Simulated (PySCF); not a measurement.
Gas-phase reaction: C₄H₆ (cyclic) → C₃H₄ (propyne) + CH₂

Computed with PySCF (xtb for GFN2) and rigid-rotor harmonic-oscillator thermochemistry at 1 bar. Table values come from the NASA 1993 polynomials. † marks an energy on the PBE0/def2-TZVP geometry and frequencies; other levels use their own. MP2 freezes the core. Open shells (unrestricted): CH₂ (multiplicity 3); the rest are closed-shell singlets. GFN2 has no spin-polarisation term. MP2 isn't extrapolated to the basis-set limit; its ΔH°(298 K) is 410.1 kJ in def2-SVP and 415.5 kJ in def2-TZVPP. The harmonic model lacks anharmonicity and excited electronic states, which grow with temperature; levels with a mode under 35 cm⁻¹ are left out. The table's entry may be an old estimate for C₄H₆ (cyclic), CH₂ (not checked at source).

```
level            ΔH°(298 K), kJ  minus table  ΔG°(1800 K), kJ
---------------  --------------  -----------  ---------------
table                     416.6            -             76.3
GFN2-xTB                  596.1        179.5            252.2
MP2/def2-TZVPP†           415.5         -1.1             77.2
PBE0/def2-SVP†            447.7         31.1            109.4
PBE0/def2-TZVP            427.9         11.3             89.5
LDA/def2-TZVP†            521.8        105.2            183.5
```
